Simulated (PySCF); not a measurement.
Input for PySCF:
```python
from pyscf import gto, scf, dft

mol = gto.M(
    atom='''
C    -0.02533349   -0.75783853    0.94342053
C    -0.00802865    0.60486190    0.84022569
C     0.00230685   -0.80474510   -0.64553953
C     0.01991368    0.73726238   -0.65092230
H    -0.01158461    1.42895093    1.56860418
H    -0.88380700   -1.24413323   -1.13304446
H     0.89493994   -1.26433309   -1.10150643
H     0.92355016    1.19102984   -1.11280146
H    -0.85624889    1.21124164   -1.14435815
''',
    basis='def2-sv(p)',
    spin=3,
    verbose=3,
)

mf = dft.ROKS(mol)
mf.xc = 'b3lyp'
mf.kernel()
```

Question: What does this run give for the number of basis functions and the nuclear repulsion energy?

Answer: 
The number of basis functions comes out as 66 and the nuclear repulsion energy is 104.7868 Eh.

The first follows from the atoms and the basis set, the second from the nuclear charges and the geometry. Neither depends on the spin or on the state on which the SCF converges.
